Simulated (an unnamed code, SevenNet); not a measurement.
## Chalcopyrite CuInS2: equilibrium volume per atom by level of theory

No measured value is used here.

```csv
level (code),value (Å³/atom)
SevenNet-0,21.68
LDA (unnamed code),20.11
PBE (unnamed code),[?]
PBE-D4 (unnamed code),21.00
PBEsol-D3(BJ) (unnamed code),20.14
r²SCAN (unnamed code),[?]
r²SCAN-D4 (unnamed code),20.96
```

Question: Fill in the missing entries.

Answer: 
- PBE (unnamed code), value (Å³/atom): 21.84
- r²SCAN (unnamed code), value (Å³/atom): 21.21

Cutoffs differ between the levels. The unnamed code's density-functional and Hartree–Fock values are scalar-relativistic unless marked +SOC, with PAW data made under PBE.

Machine-learned potentials (SevenNet-0) are trained on DFT data: a solid inside that data is no test of them.
